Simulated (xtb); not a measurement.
**CH4ClSi (SMILES [CH2][SiH2]Cl): GFN-FF**

What is the energy change on altering one bond length of CH4ClSi at GFN-FF? 

The calculation is run with xtb 6.7.1.

6 further runs of the same task are left out: 6 set aside as unsound or not needed.

## 1. The system as given

CH4ClSi: 7 atoms, total charge 0, spin state doublet. SMILES: `[CH2][SiH2]Cl`. The coordinates come from a PBE0-D4/def2-TZVP relaxation. This is one conformer, not always the lowest.

Bond lengths: C1–Si2 1.832 Å, Si2–Cl3 2.067 Å, C1–H4 1.085 Å, C1–H5 1.085 Å, Si2–H6 1.482 Å, Si2–H7 1.481 Å. Angles: C1–Si2–Cl3 110.1°, C1–Si2–H6 111.0°, C1–Si2–H7 111.0°, Cl3–Si2–H6 106.8°, Cl3–Si2–H7 106.9°, Si2–C1–H4 122.4°, Si2–C1–H5 122.3°, H6–Si2–H7 110.8°, H4–C1–H5 115.1°.

## 2. Energy and gradient at GFN-FF

struc.tmol

```
$coord
     -1.806767147755      0.166484871580     -1.138937935312  c
      1.241550063879      0.093163497944      0.500210505188  si
      1.193362047701     -2.627097258455      3.301918457559  cl
     -2.194161003303     -0.985492173992     -2.790558568235  h
     -3.394137092440      1.269706983136     -0.454101187748  h
      1.766515981300      2.539791911497      1.755744542390  h
      3.309288389445     -0.585248180797     -1.260447325125  h
$end
```

Launch:

```console
$ xtb struc.tmol --grad -u 1 --gff > struc.out
```

What it wrote:

```text
* xtb version 6.7.1
[...]
         ::                     SUMMARY                     ::
         :::::::::::::::::::::::::::::::::::::::::::::::::::::
         :: total energy              -0.716318227283 Eh    ::
         :: gradient norm              0.030343468686 Eh/a0 ::
         ::.................................................::
         :: bond energy               -0.749413284023 Eh    ::
         :: angle energy               0.016241721944 Eh    ::
         :: torsion energy             0.000156588648 Eh    ::
         :: repulsion energy           0.029477502346 Eh    ::
         :: electrostat energy        -0.009912068769 Eh    ::
         :: dispersion energy         -0.002854565072 Eh    ::
         :: HB energy                 -0.000000000099 Eh    ::
         :: XB energy                  0.000000000000 Eh    ::
         :: bonded atm energy         -0.000014122258 Eh    ::
         :: external energy            0.000000000000 Eh    ::
         :: add. restraining           0.000000000000 Eh    ::
         :: total charge               0.000000000000 e     ::
[...]
molecular dipole:
                 x           y           z       tot (Debye)
 q only:       -0.142       0.557      -0.651       2.208
           -------------------------------------------------
          | TOTAL ENERGY               -0.716318227283 Eh   |
          | GRADIENT NORM               0.030343468686 Eh/α |
           -------------------------------------------------
########################################################################
[WARNING] Runtime exception occurred
-1- gfnff_setup: Could not read topology file.
########################################################################
[...]
```

Standard error:

```text
normal termination of xtb
```

Run time: 0.017 s. Hardware: 1 thread of Intel Xeon 6975P-C (Granite Rapids), shared host.

## 3. The distorted shape, same level

.CHRG

```
0
```

.UHF

```
1
```

mol.xyz

```xyz
7
start
C     -0.92535     0.17954    -0.47160
Si     0.68775     0.14074     0.39580
Cl     0.66225    -1.29876     1.87840
H     -1.16110    -0.52150    -1.47670
H     -1.76535     0.76334    -0.10920
H      0.96555     1.43544     1.06020
H      1.78195    -0.21826    -0.53590
```

Launch:

```console
$ xtb --grad --gfnff -- mol.xyz > out.txt 2> xtb.err
```

What it wrote:

```text
* xtb version 6.7.1
[...]
         ::                     SUMMARY                     ::
         :::::::::::::::::::::::::::::::::::::::::::::::::::::
         :: total energy              -0.698829753828 Eh    ::
         :: gradient norm              0.138370685567 Eh/a0 ::
         ::.................................................::
         :: bond energy               -0.726770083363 Eh    ::
         :: angle energy               0.016167793024 Eh    ::
         :: torsion energy             0.000143084008 Eh    ::
         :: repulsion energy           0.024276288801 Eh    ::
         :: electrostat energy        -0.009787723455 Eh    ::
         :: dispersion energy         -0.002847071425 Eh    ::
         :: HB energy                 -0.000000000060 Eh    ::
         :: XB energy                  0.000000000000 Eh    ::
         :: bonded atm energy         -0.000012041359 Eh    ::
         :: external energy            0.000000000000 Eh    ::
         :: add. restraining           0.000000000000 Eh    ::
         :: total charge               0.000000000000 e     ::
[...]
molecular dipole:
                 x           y           z       tot (Debye)
 q only:       -0.139       0.556      -0.649       2.201
           -------------------------------------------------
          | TOTAL ENERGY               -0.698829753828 Eh   |
          | GRADIENT NORM               0.138370685567 Eh/α |
           -------------------------------------------------
########################################################################
[WARNING] Runtime exception occurred
-1- gfnff_setup: Could not read topology file.
########################################################################
[...]
```

Standard error:

```text
normal termination of xtb
```

Wall time 0.017 s (1 thread of Intel Xeon 6975P-C (Granite Rapids), shared host).

## 4. Outcome

At GFN-FF:

```
                                                         quantity         value
                      first shape: steric energy (arbitrary zero)   -0.71632 Eh
                 first shape: dipole moment (from atomic charges)        2.21 D
                                   first shape: dispersion energy  -7.49 kJ/mol
                            first shape: largest force on an atom    1.012 eV/Å
                  distorted shape: steric energy (arbitrary zero)   -0.69883 Eh
             distorted shape: dipole moment (from atomic charges)        2.20 D
                               distorted shape: dispersion energy  -7.47 kJ/mol
                        distorted shape: largest force on an atom    5.058 eV/Å
energy change with the C1–H4 bond stretched from 1.085 to 1.248 Å      0.476 eV
```

What this shows: With the C1–H4 bond stretched from 1.085 to 1.248 Å the energy rises by 0.48 eV (11.0 kcal/mol). The first shape isn't relaxed at this level, so the change isn't measured from a minimum. The largest force (first shape) is 1.01 eV/Å: the shape isn't a stationary point for this species at this level.
